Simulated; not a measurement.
# C2H3NO2: shift of H7 from O4 to C3, part 2 of 3

How high is the barrier for the shift of H7 from O4 to C3? Relax the two ends, then run a nudged elastic band between them. SMILES of the start: N=C=C(O)O.

RKS PBE0/def2-SVPD.

### 6 The band

crystal.atoms is end A as relaxed above, and neb.final_atoms is end B, turned to lie on A. With 7 inner images the band has 9 in all. The start path is listed, through a guess of the saddle.

File input.yaml:

```yaml
crystal:
  periodic: [false, false, false]
  atoms:
    - { symbol: "N", position_ang: [-1.039901, 0.044353, 1.791687] }
    - { symbol: C, position_ang: [-0.476951, 0.12078, 0.695425] }
    - { symbol: C, position_ang: [0.262954, 0.078328, -0.39897] }
    - { symbol: O, position_ang: [0.989693, 1.143616, -0.804725] }
    - { symbol: O, position_ang: [0.253065, -0.959762, -1.28907] }
    - { symbol: H, position_ang: [-1.974426, 0.467272, 1.81654] }
    - { symbol: H, position_ang: [1.875341, 0.846459, -1.046516] }
    - { symbol: H, position_ang: [0.202324, -1.798246, -0.82017] }
basis:
  gaussian: { orbitals: def2-SVPD }
hamiltonian:
  xc: pbe0
neb:
  order_check: false
  images: 7
  f_tol: 0.05
  max_iterations: 60
  final_atoms:
    - { symbol: "N", position_ang: [-1.2063332, 0.85988741, 1.92874491] }
    - { symbol: C, position_ang: [-1.59865954, 1.50335945, 2.82380034] }
    - { symbol: C, position_ang: [0.73880133, -0.22705889, -0.92568043] }
    - { symbol: O, position_ang: [-0.18507806, -0.58424205, -0.23790902] }
    - { symbol: O, position_ang: [1.20722669, -0.90572557, -1.95586652] }
    - { symbol: H, position_ang: [-0.85592761, 0.30547216, 1.14462029] }
    - { symbol: H, position_ang: [1.30274944, 0.71116522, -0.7764855] }
    - { symbol: H, position_ang: [0.68931995, -1.72005773, -2.05702308] }
  initial_path:
    images:
      - { positions_ang: [[-1.039901, 0.044353, 1.791687], [-0.476951, 0.12078, 0.695425], [0.262954, 0.078328, -0.39897], [0.989693, 1.143616, -0.804725], [0.253065, -0.959762, -1.28907], [-1.974426, 0.467272, 1.81654], [1.875341, 0.846459, -1.046516], [0.202324, -1.798246, -0.82017]] }
      - { positions_ang: [[-1.12664061, 0.00263174, 1.67591772], [-0.48607042, 0.09151359, 0.66914947], [0.31402216, 0.07290683, -0.36029791], [1.08517314, 1.14608147, -0.66421342], [0.38111274, -0.97064537, -1.23750482], [-1.85853328, 0.54924006, 1.83453662], [1.60077487, 0.81587292, -1.13485259], [0.18226041, -1.76480124, -0.83853407]] }
      - { positions_ang: [[-1.21338022, -0.03908952, 1.56014843], [-0.49518984, 0.06224719, 0.64287393], [0.36509031, 0.06748567, -0.32162581], [1.18065328, 1.14854694, -0.52370185], [0.50916048, -0.98152874, -1.18593963], [-1.74264056, 0.63120811, 1.85253325], [1.32620873, 0.78528684, -1.22318919], [0.16219681, -1.73135649, -0.85689813]] }
      - { positions_ang: [[-1.30011983, -0.08081078, 1.44437915], [-0.50430926, 0.03298078, 0.6165984], [0.41615847, 0.0620645, -0.28295372], [1.27613342, 1.15101241, -0.38319027], [0.63720822, -0.99241211, -1.13437445], [-1.62674784, 0.71317617, 1.87052987], [1.0516426, 0.75470076, -1.31152578], [0.14213322, -1.69791173, -0.8752622]] }
      - { positions_ang: [[-1.38685944, -0.12253204, 1.32860986], [-0.51342867, 0.00371438, 0.59032286], [0.46722662, 0.05664333, -0.24428162], [1.37161357, 1.15347788, -0.24267869], [0.76525596, -1.00329548, -1.08280927], [-1.51085512, 0.79514422, 1.8885265], [0.77707646, 0.72411468, -1.39986238], [0.12206962, -1.66446697, -0.89362626]] }
      - { positions_ang: [[-1.34172788, 0.12307282, 1.47864363], [-0.78473639, 0.37862564, 1.14869223], [0.5351203, -0.01428222, -0.41463132], [0.98244066, 0.7190479, -0.24148628], [0.87574864, -0.978903, -1.30107358], [-1.34712324, 0.67272621, 1.70254995], [0.9084947, 0.72087731, -1.24401816], [0.2638822, -1.67836466, -1.18447547]] }
      - { positions_ang: [[-1.29659632, 0.36867769, 1.62867739], [-1.05604411, 0.75353691, 1.7070616], [0.60301397, -0.08520778, -0.58498102], [0.59326775, 0.28461792, -0.24029386], [0.98624133, -0.95451052, -1.51933789], [-1.18339136, 0.55030819, 1.51657339], [1.03991295, 0.71763995, -1.08817394], [0.40569478, -1.69226235, -1.47532467]] }
      - { positions_ang: [[-1.25146476, 0.61428255, 1.77871115], [-1.32735182, 1.12844818, 2.26543097], [0.67090765, -0.15613333, -0.75533073], [0.20409485, -0.14981207, -0.23910144], [1.09673401, -0.93011805, -1.73760221], [-1.01965948, 0.42789017, 1.33059684], [1.17133119, 0.71440259, -0.93232972], [0.54750737, -1.70616004, -1.76617388]] }
      - { positions_ang: [[-1.2063332, 0.85988741, 1.92874491], [-1.59865954, 1.50335945, 2.82380034], [0.73880133, -0.22705889, -0.92568043], [-0.18507806, -0.58424205, -0.23790902], [1.20722669, -0.90572557, -1.95586652], [-0.85592761, 0.30547216, 1.14462029], [1.30274944, 0.71116522, -0.7764855], [0.68931995, -1.72005773, -2.05702308]] }
```

Run with:

```
> dft run input.yaml --threads 2 --pin off --max-ram 3072MiB --backend cpu --events-out ev --progress --plain --runs-dir out
```

The log of the run:

```text
Warning: RAYON_NUM_THREADS=2 ignored (pool sized by the plan → 2); use --threads N
Engine: dft, aarch64-unknown-linux-gnu
Functional definition: PBE0
  parameter a = 0.25
  parameter kappa = 0.804
  parameter beta = 0.06672455060314922
  exchange = (1 - a)*pbe_x(kappa = kappa, mu = beta*pi^2/3) + a*exact_x
  correlation = pbe_c(beta = beta)
1075 factors; their error is unknown
mean field evaluation 1: about -7685.0656 eV, gradient 5.7e1 eV
mean field evaluation 2: about -7680.4183 eV, gradient 7.6e1 eV
mean field evaluation 4: about -7690.9650 eV, gradient 3.5e0 eV
mean field evaluation 8: about -7690.9917 eV, gradient 1.6e-1 eV
mean field evaluation 16: about -7690.9833 eV, gradient 2.2e-4 eV
mean field -7690.98329117 eV, -282.6384228150 hartree, gradient 4.8e-5 eV, S^2 0.000000; 0 other end points of the search recorded, 0 dependent functions left out
[... 4 lines left out ...]
mean field -7691.75281549 eV, -282.6667023119 hartree, gradient 5.0e-5 eV, S^2 0.000000; 0 other end points of the search recorded, 0 dependent functions left out
[... 2 lines left out ...]
NEB end point (image 0): max|allowed force component| = 1.838e-2 eV/Å (the criterion of neb.relax_end_points is 1.000e-2)
NEB end point (image 8): max|allowed force component| = 1.600e-2 eV/Å (the criterion of neb.relax_end_points is 1.000e-2)
[... 1 line left out ...]
mean field -7688.77104767 eV, -282.5571243656 hartree, gradient 4.1e-5 eV, S^2 0.000000; 0 other end points of the search recorded, 0 dependent functions left out
[... 4 lines left out ...]
mean field -7687.83689038 eV, -282.5227947185 hartree, gradient 2.1e-5 eV, S^2 0.000000; 0 other end points of the search recorded, 0 dependent functions left out
[... 4 lines left out ...]
mean field -7687.70017444 eV, -282.5177705005 hartree, gradient 1.9e-5 eV, S^2 0.000000; 0 other end points of the search recorded, 0 dependent functions left out
[... 3 lines left out ...]
mean field -7685.67115879 eV, -282.4432055505 hartree, gradient 2.3e-5 eV, S^2 0.000000; 0 other end points of the search recorded, 0 dependent functions left out
[... 4 lines left out ...]
mean field -7612.68707891 eV, -279.7610900854 hartree, gradient 7.5e-5 eV, S^2 0.000000; 0 other end points of the search recorded, 0 dependent functions left out
[... 4 lines left out ...]
a density is far from that of the atoms, so the factors are made again for it
[... 1 line left out ...]
mean field -7109.78111287 eV, -261.2796367151 hartree, gradient 1.3e-5 eV, S^2 0.000000; 0 other end points of the search recorded, 0 dependent functions left out
[... 3 lines left out ...]
mean field -7591.15545132 eV, -278.9698173660 hartree, gradient 1.3e-5 eV, S^2 0.000000; 0 other end points of the search recorded, 0 dependent functions left out
[... from here on, the SCF cycles and remarks between the steps are left out, and one step in 2 is shown ...]
NEB iter   1: max|band force component| = 1.853e3 eV/Å  barrier→ = 581.2022 eV  barrier← = 581.9717 eV  Δτ_max = 0.1968 Å  (321 SCF iters)
NEB iter   2: max|band force component| = 6.166e2 eV/Å  barrier→ = 202.9334 eV  barrier← = 203.7030 eV  Δτ_max = 0.2000 Å  (321 SCF iters)
NEB iter   4: max|band force component| = 3.120e2 eV/Å  barrier→ = 111.5579 eV  barrier← = 112.3275 eV  Δτ_max = 0.1963 Å  (299 SCF iters)
NEB iter   6: max|band force component| = 1.101e2 eV/Å  barrier→ = 54.4637 eV  barrier← = 55.2332 eV  Δτ_max = 0.1894 Å  (280 SCF iters)
NEB iter   8: max|band force component| = 6.243e1 eV/Å  barrier→ = 26.5764 eV  barrier← = 27.3459 eV  Δτ_max = 0.1889 Å  (264 SCF iters)
NEB iter  10: max|band force component| = 2.987e1 eV/Å  barrier→ = 12.3007 eV  barrier← = 13.0702 eV  Δτ_max = 0.1920 Å  (282 SCF iters)
NEB iter  12: max|band force component| = 8.460e0 eV/Å  barrier→ = 5.8275 eV  barrier← = 6.5971 eV  Δτ_max = 0.2000 Å  (259 SCF iters)
NEB iter  14: max|band force component| = 8.163e0 eV/Å  barrier→ = 4.7628 eV  barrier← = 5.5323 eV  Δτ_max = 0.1023 Å  (270 SCF iters)
NEB iter  16: max|band force component| = 5.895e0 eV/Å  barrier→ = 3.4940 eV  barrier← = 4.2635 eV  Δτ_max = 0.1018 Å  (230 SCF iters)
NEB iter  18: max|band force component| = 3.384e0 eV/Å  barrier→ = 2.8955 eV  barrier← = 3.6650 eV  Δτ_max = 0.1000 Å  (267 SCF iters)
NEB iter  20: max|band force component| = 3.474e0 eV/Å  barrier→ = 2.8556 eV  barrier← = 3.6251 eV  Δτ_max = 0.1007 Å  (228 SCF iters)
NEB iter  22: max|band force component| = 3.814e0 eV/Å  barrier→ = 2.9707 eV  barrier← = 3.7403 eV  Δτ_max = 0.0510 Å  (264 SCF iters)
NEB iter  24: max|band force component| = 2.580e0 eV/Å  barrier→ = 2.6251 eV  barrier← = 3.3946 eV  Δτ_max = 0.0511 Å  (228 SCF iters)
NEB iter  26: max|band force component| = 1.463e0 eV/Å  barrier→ = 2.3256 eV  barrier← = 3.0951 eV  Δτ_max = 0.0506 Å  (265 SCF iters)
NEB iter  28: max|band force component| = 1.609e0 eV/Å  barrier→ = 2.1969 eV  barrier← = 2.9664 eV  Δτ_max = 0.0499 Å  (225 SCF iters)
NEB iter  30: max|band force component| = 1.406e0 eV/Å  barrier→ = 2.0193 eV  barrier← = 2.7889 eV  Δτ_max = 0.2000 Å  (251 SCF iters)
NEB iter  32: max|band force component| = 1.967e0 eV/Å  barrier→ = 2.3210 eV  barrier← = 3.0905 eV  Δτ_max = 0.1000 Å  (259 SCF iters)
NEB iter  34: max|band force component| = 1.584e0 eV/Å  barrier→ = 2.1966 eV  barrier← = 2.9661 eV  Δτ_max = 0.0502 Å  (226 SCF iters)
NEB iter  36: max|band force component| = 6.197e-1 eV/Å  barrier→ = 2.1193 eV  barrier← = 2.8888 eV  Δτ_max = 0.0500 Å  (223 SCF iters)
NEB iter  38: max|band force component| = 7.505e-1 eV/Å  barrier→ = 2.0321 eV  barrier← = 2.8017 eV  Δτ_max = 0.1007 Å  (222 SCF iters)
NEB iter  40: max|band force component| = 7.409e-1 eV/Å  barrier→ = 1.8432 eV  barrier← = 2.6127 eV  Δτ_max = 0.0503 Å  (241 SCF iters)
NEB iter  42: max|band force component| = 6.621e-1 eV/Å  barrier→ = 1.7368 eV  barrier← = 2.5064 eV  Δτ_max = 0.1005 Å  (224 SCF iters)
NEB iter  44: max|band force component| = 7.267e-1 eV/Å  barrier→ = 1.6285 eV  barrier← = 2.3981 eV  Δτ_max = 0.0502 Å  (235 SCF iters)
NEB iter  46: max|band force component| = 3.968e-1 eV/Å  barrier→ = 1.5830 eV  barrier← = 2.3525 eV  CI = image 1  Δτ_max = 0.2000 Å  (228 SCF iters)
NEB iter  48: max|band force component| = 5.843e-1 eV/Å  barrier→ = 1.6662 eV  barrier← = 2.4357 eV  CI = image 1  Δτ_max = 0.2000 Å  (234 SCF iters)
NEB iter  50: max|band force component| = 8.310e-1 eV/Å  barrier→ = 1.6520 eV  barrier← = 2.4215 eV  CI = image 1  Δτ_max = 0.2000 Å  (242 SCF iters)
NEB iter  52: max|band force component| = 9.290e-1 eV/Å  barrier→ = 1.6960 eV  barrier← = 2.4655 eV  CI = image 1  Δτ_max = 0.2000 Å  (240 SCF iters)
NEB iter  54: max|band force component| = 1.099e0 eV/Å  barrier→ = 1.7456 eV  barrier← = 2.5151 eV  CI = image 1  Δτ_max = 0.1018 Å  (233 SCF iters)
NEB iter  56: max|band force component| = 1.260e0 eV/Å  barrier→ = 1.7852 eV  barrier← = 2.5547 eV  CI = image 1  Δτ_max = 0.1006 Å  (218 SCF iters)
NEB iter  58: max|band force component| = 1.199e0 eV/Å  barrier→ = 1.8000 eV  barrier← = 2.5695 eV  CI = image 1  Δτ_max = 0.1006 Å  (252 SCF iters)
NEB iter  60: max|band force component| = 2.362e0 eV/Å  barrier→ = 1.8020 eV  barrier← = 2.5715 eV  CI = image 1  Δτ_max = 0.1017 Å  (239 SCF iters)
[...]
this run last wrote the band of iteration 60 to <dir>
Error: NEB band did not converge after 60 iterations: max|band force component| = 2.36e0 eV/Å (threshold 5.0e-2); raise `neb.max_iterations` in a new run, which can start from the last band evaluated (`neb.initial_path`, with `crystal.atoms` and `neb.final_atoms` set to its first and last images), add images, or start from endpoints closer to local minima. Where this run's directory can be resumed (`checkpoint.write`), a resume goes on for up to `neb.max_iterations` more; to start a new run from the last band, take its images' positions from the `neb_iteration` event of iteration 60 (`data.images[].positions_ang`), in the event stream of the run that computed that iteration (not this run's, if it was resumed behind it). With `checkpoint.write`, `steps/00-neb/state/checkpoint.json` in the run directory holds the last saved band, under `neb.evaluated.images[].positions_ang` (a band under a hybrid functional on support functions is neither saved nor resumed: `neb.initial_path` says where its path is): check the last entry of `neb.iterations` there, which is earlier than 60 if that iteration was not saved or its write failed. If the band's step has no `state` directory and holds `state.next`, a write was cut short, and the file is under `state.next` instead (behind a loss of power it can be under `state.prev`)
this run wrote the band of iteration 60 to <dir> as well, whether or not its events were kept: a new run's `neb.initial_path` can list its `images[].positions_ang`
a run's events are kept only if it was started with --events-out <file>, and are in that file
```

Wall time 16 min (2 threads of Arm Neoverse V1, shared host); peak memory 0.38 GiB.

### 7 The band, image by image

The run ended unconverged after 60 band iterations. The table shows its last band, which is no minimum-energy path. Images 0 and 8 are the ends. Energies count from image 0; the path length is the program's own measure over all atoms.

| image | path (Å) | energy (eV) | H7–O4 (Å) | H7–C3 (Å) | band force (eV/Å) |
| --- | --- | --- | --- | --- | --- |
| 0 | 0.000 | 0.0000 | 0.96 | 1.90 | - |
| 1* | 1.922 | 1.8020 | 0.98 | 1.90 | 1.311 |
| 2 | 4.239 | 1.3149 | 0.98 | 1.90 | 0.089 |
| 3 | 6.559 | 1.1019 | 0.98 | 1.90 | 0.076 |
| 4 | 8.881 | 1.2893 | 0.98 | 1.92 | 0.051 |
| 5 | 11.208 | 1.4844 | 0.98 | 1.90 | 0.027 |
| 6 | 13.537 | 1.6865 | 0.98 | 1.86 | 1.502 |
| 7 | 16.162 | -0.1434 | 2.02 | 1.10 | 2.362 |
| 8 | 18.796 | -0.7695 | 2.04 | 1.10 | - |

The star marks the climbing image.

image, energy (eV) and a bar:
```
        0      0.000 #########
        1      1.802 ##############################
        2      1.315 ########################
        3      1.102 ######################
        4      1.289 ########################
        5      1.484 ##########################
        6      1.687 #############################
        7     -0.143 #######
        8     -0.770
```

The top of the band by iteration:

| iteration | highest image above image 0 (eV) | largest band force (eV/Å) |
| --- | --- | --- |
| 1 | 581.2022 | 1853.390 |
| 6 | 54.4637 | 110.096 |
| 11 | 8.5786 | 13.035 |
| 16 | 3.4940 | 5.895 |
| 21 | 2.8378 | 2.577 |
| 26 | 2.3256 | 1.463 |
| 31 | 2.1530 | 1.449 |
| 36 | 2.1193 | 0.620 |
| 41 | 1.7906 | 0.717 |
| 46 | 1.5830 | 0.397 |
| 51 | 1.7008 | 1.725 |
| 56 | 1.7852 | 1.260 |
| 60 | 1.8020 | 2.362 |

The band as a trajectory file:

```xyz
8
image=0 dE=0.0000
N    -1.040    0.044    1.792
C    -0.477    0.121    0.695
C     0.263    0.078   -0.399
O     0.990    1.144   -0.805
O     0.253   -0.960   -1.289
H    -1.974    0.467    1.817
H     1.875    0.846   -1.047
H     0.202   -1.798   -0.820
8
image=1 dE=1.8020
N    -1.404    0.339    2.387
C    -0.731   -0.069    1.491
C     0.238    0.030   -1.375
O     1.040    1.063   -1.383
O     0.967   -1.067   -1.227
H    -2.361    0.663    2.402
H     1.969    0.804   -1.216
H     0.374   -1.819   -1.135
8
image=2 dE=1.3149
N    -1.171    0.382    1.965
C    -0.699   -0.018    2.958
C     0.041    0.015   -0.986
O     0.659    1.022   -1.533
O     0.835   -1.039   -1.043
H    -1.526    0.598    1.048
H     1.557    0.774   -1.838
H     0.398   -1.790   -0.626
8
image=3 dE=1.1019
N    -1.081    0.646    1.884
C    -1.578    1.313    2.707
C     0.361   -0.383   -0.513
O     0.887    0.770   -0.786
O     0.588   -1.210   -1.513
H    -0.615    0.096    1.145
H     1.330    0.783   -1.658
H     0.200   -2.071   -1.323
8
image=4 dE=1.2893
N    -1.254    1.337    1.887
C    -1.751    1.908    2.779
C     0.180   -1.136   -0.893
O     0.380    0.037   -0.334
O     1.155   -1.335   -1.758
H    -0.824    0.841    1.118
H     1.184    0.483   -0.676
H     1.022   -2.192   -2.179
8
image=5 dE=1.4844
N    -1.965    1.747    2.525
C    -2.292    1.797    3.648
C     0.513   -1.234   -1.421
O     0.894   -0.310   -0.583
O     1.534   -1.504   -2.220
H    -1.673    1.672    1.569
H     1.824   -0.040   -0.732
H     1.257   -2.186   -2.842
8
image=6 dE=1.6865
N    -2.233    1.754    3.085
C    -2.833    0.869    3.569
C     1.491   -1.723   -1.582
O     1.556   -0.834   -0.640
O     1.242   -1.044   -2.703
H    -1.732    2.515    2.657
H     1.668    0.046   -1.053
H     0.933   -1.640   -3.387
8
image=7 dE=-0.1434
N    -1.575    1.367    2.745
C    -2.047    1.069    3.774
C     1.147   -0.641   -1.311
O     0.059   -0.600   -0.825
O     1.528   -1.255   -2.408
H    -1.674    1.614    1.764
H     1.932    0.106   -1.106
H     0.723   -1.717   -2.690
8
image=8 dE=-0.7695
N    -1.206    0.860    1.929
C    -1.599    1.503    2.824
C     0.739   -0.227   -0.926
O    -0.185   -0.584   -0.238
O     1.207   -0.906   -1.956
H    -0.856    0.305    1.145
H     1.303    0.711   -0.776
H     0.689   -1.720   -2.057
```

[end of part 2 of 3]
